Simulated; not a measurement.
**Ligand exchange: C2H7N + Mg(CH3)(NH2) → C2H8N2 + MgH(CH3)**

Species: C2H7N (ethanamine) `CCN`, singlet; Mg(CH3)(NH2), singlet; C2H8N2 (ethylhydrazine) `CCNN`, singlet; MgH(CH3), singlet. The partners trade H for NH2: N–H and Mg–NH2 bonds give way to N–NH2 and Mg–H.

Shapes, held fixed at every level: PBE0-D4/def2-TZVP. Flexible molecules stand in one conformer, not always the lowest. Programs: an electronic-structure code. Electronic energies: no zero-point or thermal term.

Estimate ΔE of this reaction.

The highest level, CCSD(T)/def2-TZVPP, gives ΔE = +218.2 kJ/mol; the levels span +202.4 to +231.8. The column of differences is taken from that level and isn't an error. No measured value is set beside it here. Correlated rows may include outer-core shells of Mg, which these sets cover unevenly. Core time is wall time times threads, on shared x86 and Arm servers, and rough.

| level | kind | ΔE (kJ/mol) | less CCSD(T)/def2-TZVPP | core time (sum over the molecules) |
| --- | --- | --- | --- | --- |
| PBE-D4/def2-TZVPP | GGA | +202.4 | -15.8 | 15 s |
| r2SCAN-D4/def2-TZVPP | meta-GGA | +216.0 | -2.2 | 25 s |
| B3LYP-D4/def2-TZVPP | global hybrid | +210.7 | -7.5 | 21 s |
| PBE0-D4/def2-TZVPP | global hybrid | +205.2 | -13.0 | 16 s |
| wB97M-V/def2-TZVPP | range-separated hybrid | +211.9 | -6.3 | 58 s |
| wB97X-V/def2-TZVPP | range-separated hybrid | +205.4 | -12.8 | 42 s |
| MP2/def2-TZVPP | perturbation theory | +231.8 | +13.6 | – |
| CCSD(T)/def2-TZVPP | coupled cluster or CI | +218.2 | 0.0 | 11 min |

Cost: 30 timed runs behind this (inputs of 6 to 12 atoms) needed 0.55 s to 2 min of wall time each (median 2.5 s), on 2 to 4 threads of Arm Neoverse V1 (where recorded). For example: PBE0-D4/def2-TZVPP single point (4 runs), 0.55 to 2.7 s each; CCSD(T)/def2-TZVPP single point (4 runs), 2.9 s to 2 min each. This isn't a like-for-like benchmark. Some hosts were shared, so the times are rough. The program was a development build.
